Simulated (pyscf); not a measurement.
**Multi-bond step: H₃Si–Ge:–Si(SiH₃)(SiH₃)–SiH₃ [singlet] + H₂ -> H₃Si–SiH(SiH₃)–GeH(SiH₃)–SiH₃**

Gas phase, singlet surface, charge 0. Bonds broken: Si2–Si6, H19–H20. Bonds formed: Si2–H19, Ge4–Si6, Ge4–H20. Optimised with ωB97X-D3(BJ)/def2-SVP in PySCF.

Transition state (Å):

```xyz
20

Si     0.9041     0.1583     2.6436
Si    -0.1763     1.1318     0.8191
Si    -2.4553     1.5982     1.0235
Ge     1.1132     1.0646    -1.2676
Si    -0.9746     1.3207    -2.4249
Si     0.8116    -1.2804    -0.8582
H      0.5126    -1.2764     2.7054
H      0.4991     0.8306     3.9114
H      2.3729     0.2910     2.4365
H     -3.2022     0.3456     0.7275
H     -2.8311     2.6799     0.0754
H     -2.7326     2.0212     2.4261
H     -1.4459     2.7417    -2.3745
H     -0.8091     0.9598    -3.8675
H     -2.1018     0.4839    -1.8925
H     -0.5399    -1.6268    -0.2908
H      1.8066    -1.7724     0.1468
H      0.9807    -2.0829    -2.1083
H      0.3282     2.6513     1.2580
H      0.7692     2.3827     0.3732
```

One imaginary mode, 1048i cm⁻¹; descent along it reached the two sides named, in the forms told below.

```tsv
bond	change	reactant side (Å)	saddle	product side
Si2–Si6	breaks	2.313	3.1	3.8
H19–H20	breaks	0.761	1.025	3.6
Si2–H19	forms	3.4	1.660	1.494
Ge4–Si6	forms	2.9	2.400	2.366
Ge4–H20	forms	3.9	2.133	1.538
```

Electronic energies relative to the separated reactants (eV):

```json
[
 {"level": "ωB97X-D3(BJ)/def2-TZVP", "barrier": "1.23", "reaction energy": "-1.64", "reverse barrier": "2.87"},
 {"level": "PBE/def2-TZVP", "barrier": "1.00", "reaction energy": "-1.41", "reverse barrier": "2.42"},
 {"level": "r²SCAN/def2-TZVP", "barrier": "0.98", "reaction energy": "-1.63", "reverse barrier": "2.61"},
 {"level": "B3LYP-D3(BJ)/def2-TZVP", "barrier": "1.17", "reaction energy": "-1.54", "reverse barrier": "2.71"},
 {"level": "PBE0-D3(BJ)/def2-TZVP", "barrier": "1.00", "reaction energy": "-1.60", "reverse barrier": "2.60"},
 {"level": "M06-2X/def2-TZVP", "barrier": "1.20", "reaction energy": "-1.50", "reverse barrier": "2.70"},
 {"level": "ωB97M-D3(BJ)/def2-TZVP", "barrier": "1.15", "reaction energy": "-1.60", "reverse barrier": "2.75"},
 {"level": "HF/def2-TZVP", "barrier": "1.77", "reaction energy": "-2.14", "reverse barrier": "3.91"}
]
```

With ωB97M-D3(BJ)/def2-TZVP energies and thermal terms (ideal gas, 1 atm, RRHO with modes under 100 cm⁻¹ raised to 100, one conformer, R ln 2 for rigid chiral ones), in eV:

```csv
T (K),ΔH‡,ΔG‡,ΔH,ΔG
298,1.17,1.55,-1.51,-1.17
600,1.14,1.96,-1.52,-0.83
900,1.13,2.37,-1.51,-0.49
1200,1.14,2.78,-1.48,-0.15
```

On the reactant side the descent ends in a loose complex of H₂ and the germylene (not fully relaxed), 0.06 eV under the separated species and 1.29 eV under the saddle at ωB97X-D3(BJ)/def2-TZVP. The Ge–Si bond that forms starts as a longer contact (2.9 Å) inside the germylene, between Ge and the silyl group that migrates from Si2. At the saddle there is also a short H–Si contact that neither side keeps. One saddle was located; it need not be the lowest between these sides. Elements up to Kr have no core potential and no relativistic terms here.
